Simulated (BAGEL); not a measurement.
# triplet SClO2F at 3 levels

We compute a comparison of 3 runs (ROHF/6-31G*, ROHF/def2-SVP, UHF/def2-SVP) of triplet SClO2F. 

Program for the calculation: BAGEL 1.2.2.

2 further runs of the same task are left out: 1 that didn't finish, 1 set aside as unsound or not needed.

## 1. The system as given

SClO2F: 5 atoms, total charge 0, spin state triplet. SMILES of the parent species: `O=S(=O)(F)Cl`. The shape is that of a GFN2-xTB optimisation. That shape belongs to the parent species and isn't relaxed for this state.

Bond lengths: O1–S2 1.409 Å, S2–O3 1.410 Å, S2–F4 1.624 Å, S2–Cl5 2.019 Å. Angles: O1–S2–O3 122.9°, O1–S2–F4 106.9°, O1–S2–Cl5 109.9°, O3–S2–F4 106.9°, O3–S2–Cl5 109.8°, F4–S2–Cl5 97.1°.

## 2. The energy at ROHF/6-31G(d) (density fitting with qzvpp-jkfit, spherical functions) (run 1)

hf.json

```json
{ "bagel" : [

{
  "title" : "molecule",
  "basis" : "6-31gs.json",
  "df_basis" : "qzvpp-jkfit",
  "angstrom" : "true",
  "geometry" : [
    { "atom" : "O", "xyz" : [      -0.106320,      -0.174430,       1.511240 ] },
    { "atom" : "S", "xyz" : [       0.117000,      -0.138330,       0.120060 ] },
    { "atom" : "O", "xyz" : [       1.169750,      -0.836360,      -0.505500 ] },
    { "atom" : "F", "xyz" : [      -1.260200,      -0.622100,      -0.592560 ] },
    { "atom" : "Cl", "xyz" : [       0.079760,       1.771230,      -0.533250 ] }
  ]
},

{ "title" : "rohf", "nopen" : 2 },

{ "title" : "print", "file" : "orbitals.molden", "orbitals" : "true" }

]}
```

The basis set 6-31G* is read from a file made from the Basis Set Exchange's data (not shown).

Command:

```bash
BAGEL_NUM_THREADS=1 BAGEL hf.json > hf.out
```

Log:

```text
* using 1 threads per process

  ===============================================================
  ===============================================================

  *** Geometry ***

  { "atom" : "O", "xyz" : [     -0.200916,     -0.329625,      2.855830 ] },
  { "atom" : "S", "xyz" : [      0.221098,     -0.261406,      0.226881 ] },
  { "atom" : "O", "xyz" : [      2.210507,     -1.580491,     -0.955257 ] },
  { "atom" : "F", "xyz" : [     -2.381433,     -1.175599,     -1.119776 ] },
  { "atom" : "Cl", "xyz" : [      0.150725,      3.347140,     -1.007696 ] },

  Number of auxiliary basis functions:      487

  Since a DF basis is specified, we compute 2- and 3-index integrals:
    o Being stored without compression. Storage requirement is 0.024 GB

  Number of basis functions:       78
  Number of electrons      :       58

    * METHOD: MOLECULE                             0.24

  *** Open-shell HF ***

  === Nuclear Repulsion ===
   339.6406195015

      * DIIS with orbital gradients will be used.

  === ROHF iteration (6-31gs.json) ===
      0      -1105.43359742          0.05405624           0.16
      1      -1105.58352731          0.04482534           0.15
      2      -1105.68998649          0.03446095           0.15
[... 26 lines of this table left out ...]
     29      -1105.83764085          0.00000001           0.14
    * SCF iteration converged.

    * S^2 (ROHF) is 2.0000

    * Permanent dipole moment:
           (    0.100794,    -1.525609,     0.565335) a.u.

    * METHOD: ROHF                                 4.48

    * METHOD: PRINT                                0.02

  ===============================================================
```

Wall time 5.1 s (1 thread of Arm Neoverse V1, shared host); peak memory 0.11 GiB.

## 3. A single-point energy at ROHF/def2-SVP (density fitting with qzvpp-jkfit) (run 2)

calc.json

```json
{ "bagel" : [

{
  "title" : "molecule",
  "basis" : "svp",
  "df_basis" : "qzvpp-jkfit",
  "angstrom" : "true",
  "geometry" : [
    { "atom" : "O", "xyz" : [   -0.106320,   -0.174430,    1.511240 ] },
    { "atom" : "S", "xyz" : [    0.117000,   -0.138330,    0.120060 ] },
    { "atom" : "O", "xyz" : [    1.169750,   -0.836360,   -0.505500 ] },
    { "atom" : "F", "xyz" : [   -1.260200,   -0.622100,   -0.592560 ] },
    { "atom" : "Cl", "xyz" : [    0.079760,    1.771230,   -0.533250 ] }
  ]
},
{
  "title" : "rohf",
  "nopen" : 2
},
{
  "title" : "print",
  "file" : "orbitals.molden",
  "orbitals" : "true"
}

]}
```

Command:

```bash
BAGEL_NUM_THREADS=1 BAGEL calc.json > calc.out
```

Log:

```text
* using 1 threads per process

  ===============================================================
  ===============================================================

  *** Geometry ***

  { "atom" : "O", "xyz" : [     -0.200916,     -0.329625,      2.855830 ] },
  { "atom" : "S", "xyz" : [      0.221098,     -0.261406,      0.226881 ] },
  { "atom" : "O", "xyz" : [      2.210507,     -1.580491,     -0.955257 ] },
  { "atom" : "F", "xyz" : [     -2.381433,     -1.175599,     -1.119776 ] },
  { "atom" : "Cl", "xyz" : [      0.150725,      3.347140,     -1.007696 ] },

  Number of auxiliary basis functions:      487

  Since a DF basis is specified, we compute 2- and 3-index integrals:
    o Being stored without compression. Storage requirement is 0.024 GB

  Number of basis functions:       78
  Number of electrons      :       58

    * METHOD: MOLECULE                             0.21

  *** Open-shell HF ***

  === Nuclear Repulsion ===
   339.6406195015

      * DIIS with orbital gradients will be used.

  === ROHF iteration (svp) ===
      0      -1104.99702030          0.05152316           0.14
      1      -1105.14527019          0.04284389           0.14
      2      -1105.24904381          0.03264809           0.14
[... 28 lines of this table left out ...]
     31      -1105.38302588          0.00000001           0.15
    * SCF iteration converged.

    * S^2 (ROHF) is 2.0000

    * Permanent dipole moment:
           (    0.048266,    -1.650631,     0.573497) a.u.

    * METHOD: ROHF                                 4.70

    * METHOD: PRINT                                0.02

  ===============================================================
```

Wall time 5.1 s (1 thread of Arm Neoverse V1, shared host); peak memory 0.11 GiB.

## 4. A single-point energy at UHF/def2-SVP (density fitting with qzvpp-jkfit) (run 3)

input.json

```json
{ "bagel": [

{
  "title": "molecule",
  "basis": "svp",
  "df_basis": "qzvpp-jkfit",
  "angstrom": true,
  "geometry": [
    { "atom": "O", "xyz": [   -0.106320,   -0.174430,    1.511240 ] },
    { "atom": "S", "xyz": [    0.117000,   -0.138330,    0.120060 ] },
    { "atom": "O", "xyz": [    1.169750,   -0.836360,   -0.505500 ] },
    { "atom": "F", "xyz": [   -1.260200,   -0.622100,   -0.592560 ] },
    { "atom": "Cl", "xyz": [    0.079760,    1.771230,   -0.533250 ] }
  ]
},
{ "title": "uhf", "nopen": 2 },
{ "title": "print", "file": "orbitals.molden", "orbitals": true }

]}
```

Command:

```bash
BAGEL_NUM_THREADS=1 BAGEL input.json > input.out
```

Log:

```text
* using 1 threads per process

  ===============================================================
  ===============================================================

  *** Geometry ***

  { "atom" : "O", "xyz" : [     -0.200916,     -0.329625,      2.855830 ] },
  { "atom" : "S", "xyz" : [      0.221098,     -0.261406,      0.226881 ] },
  { "atom" : "O", "xyz" : [      2.210507,     -1.580491,     -0.955257 ] },
  { "atom" : "F", "xyz" : [     -2.381433,     -1.175599,     -1.119776 ] },
  { "atom" : "Cl", "xyz" : [      0.150725,      3.347140,     -1.007696 ] },

  Number of auxiliary basis functions:      487

  Since a DF basis is specified, we compute 2- and 3-index integrals:
    o Being stored without compression. Storage requirement is 0.024 GB

  Number of basis functions:       78
  Number of electrons      :       58

    * METHOD: MOLECULE                             0.21

  *** Open-shell HF ***

  === Nuclear Repulsion ===
   339.6406195015

      * DIIS with orbital gradients will be used.

  === UHF iteration (svp) ===
      0      -1104.99702030          0.05152316           0.14
      1      -1105.15898080          0.04245790           0.14
      2      -1105.26544028          0.03193224           0.14
[... 31 lines of this table left out ...]
     34      -1105.39142011          0.00000001           0.14
    * SCF iteration converged.

    * S^2 (UHF) is 2.0179

    * Permanent dipole moment:
           (    0.041258,    -1.601748,     0.553038) a.u.

    * METHOD: UHF                                  5.13

    * METHOD: PRINT                                0.02

  ===============================================================
```

Run time: 5.7 s. Hardware: 1 thread of Arm Neoverse V1, shared host; peak memory 0.11 GiB.

## 5. The series

```tsv
run	level	energy (Eh)	dipole moment (D)	⟨S²⟩	wall time
1	ROHF/6-31G* (density fitting with qzvpp-jkfit, spherical functions)	-1105.837641	4.14	2.000	5.1 s
2	ROHF/def2-SVP (density fitting with qzvpp-jkfit)	-1105.383026	4.44	2.000	5.1 s
3	UHF/def2-SVP (density fitting with qzvpp-jkfit)	-1105.391420	4.31	2.018	5.7 s
```

## 6. Results

```
            quantity           value
 run 3: total energy  -1105.39142 Eh
run 3: dipole moment          4.31 D
         run 3: ⟨S²⟩           2.018
```

**Reading.** The dipole moment (its size) runs from 4.14 D (ROHF/6-31G*) to 4.44 D (ROHF/def2-SVP). All runs together took 16 s, the longest 5.7 s.
